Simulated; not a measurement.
Input for the program: R-CCSD(T)/aug-cc-pVDZ on CH4 (SMILES C) with ghost functions, monomers drawn apart or pushed together.

Input:
```yaml
crystal:
  periodic: [false, false, false]
  atoms:
    - {symbol: C, position_ang: [-0.02385313, 0.00879321, -0.10415846]}
    - {symbol: H, position_ang: [-0.36699033, 1.00581050, -0.37762438]}
    - {symbol: H, position_ang: [0.89607436, 0.08771223, 0.47345059]}
    - {symbol: H, position_ang: [-0.78793375, -0.48643654, 0.49342690]}
    - {symbol: H, position_ang: [0.16271522, -0.57005005, -1.00766269]}
basis:
  gaussian:
    orbitals: aug-cc-pVDZ
    ghost_atoms:
      - {symbol: C, position_ang: [0.26688568, -0.64218763, 6.14771626]}
      - {symbol: C, position_ang: [-0.17002573, 0.60628872, 6.07737205]}
      - {symbol: H, position_ang: [0.44374337, -1.13144300, 7.09796628]}
      - {symbol: H, position_ang: [0.46590951, -1.22576205, 5.25723128]}
      - {symbol: H, position_ang: [-0.34613898, 1.09408262, 5.12665085]}
      - {symbol: H, position_ang: [-0.36916661, 1.19083375, 6.96748614]}
magnetization: {spin_polarized: false}
correlation: {method: ccsd_t, electrons: outside_noble_gas}
scf: {lower_state_search: off}
```

It printed:

```
WARN dft: RAYON_NUM_THREADS=1 ignored (pool sized by the plan → 1); use --threads N
Functional definition: HF
these checks for a lower state are left out or cut short: stability, starts, cluster_reference, orbital_swaps, neighbouring_geometries, increment
integrals: 0.29 GiB planned
1160 factors; integrals over basis functions are off by at most 9.8e-4 eV
mean field: 0.22 GiB planned
mean field evaluation 1: about -1092.4787 eV, gradient 2.4e1 eV
mean field evaluation 2: about -1092.4787 eV, gradient 2.4e1 eV
mean field evaluation 4: about -1093.8764 eV, gradient 1.5e0 eV
mean field evaluation 8: about -1093.8879 eV, gradient 1.9e-4 eV
mean field -1093.88790534 eV, -40.1996390574 hartree, gradient 8.6e-7 eV, S^2 0.000000; 0 other end points of the search recorded, 0 dependent functions left out
1 core orbitals not correlated
reference -1093.88790534 eV, -40.1996390574 hartree; 4, 4 occupied and 136, 136 virtual orbitals, 1160 factors
second order -4.56969422 eV of doubles, -0.00000000 eV of singles
coupled cluster: 0.85 GiB planned
cycle   1  -5.04408889 eV  change   -4.7e-1 eV  update   4.2e-2
cycle   2  -5.19381983 eV  change   -1.5e-1 eV  update   1.3e-2
cycle   3  -5.20472755 eV  change   -1.1e-2 eV  update   2.9e-3
cycle   4  -5.20497657 eV  change   -2.5e-4 eV  update   7.9e-4
cycle   5  -5.20496559 eV  change    1.1e-5 eV  update   1.9e-4
cycle   6  -5.20500140 eV  change   -3.6e-5 eV  update   5.4e-5
cycle   7  -5.20501777 eV  change   -1.6e-5 eV  update   1.1e-5
cycle   8  -5.20502068 eV  change   -2.9e-6 eV  update   2.9e-6
perturbative correction -0.12230725 eV, -0.0044947087 hartree
Total energy: -1099.21523328 eV, -40.3954147481 hartree
Checks for a lower state left out: stability, starts, cluster_reference, orbital_swaps, neighbouring_geometries, increment
```

The calculation finished and met its thresholds.

Cost: roughly 10 core-seconds.
